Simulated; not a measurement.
System: chalcopyrite CdSnP2. Method: r²SCAN+rVV10 (plane waves, PAW).

Settings: plane-wave cutoff 560 eV, 8×8×8 k mesh, Fermi–Dirac smearing 0.01 eV, scalar-relativistic PAW data made under PBE.

Results at a series of volumes:

```tsv
V (Å³/atom)	E − E_lowest (meV/atom)	P (GPa)
24.216	9.06	3.00
24.721	2.15	1.41
25.225	0.00	-0.02
25.730	2.10	-1.29
26.234	7.99	-2.43
```

### Question
Estimate the bulk modulus from the pressures at 24.721 and 25.730 Å³/atom, and compare it with a fit to all energies.

### Answer
B = −V dP/dV. Between V = 24.721 and 25.730 Å³/atom, dP/dV = (-1.29 − (1.41))/(25.730 − 24.721) = -2.68 GPa per Å³/atom; at the midpoint 25.226 Å³/atom this gives B ≈ 67.5 GPa. The third-order Birch–Murnaghan fit gives V0 = 25.219 Å³/atom, B0 = 67.5 GPa, B′ = 4.6, which lies within 1 % of that estimate.

Shape and atoms are relaxed at each volume.

Note: the relaxation could not lower the start's symmetry, so the cell can be a saddle point above a distorted one; the bulk modulus comes from volumes at which shape and atoms were relaxed.

Spin–orbit coupling is not included.

Static lattice: no zero-point or thermal effects.

The program is an electronic-structure code.
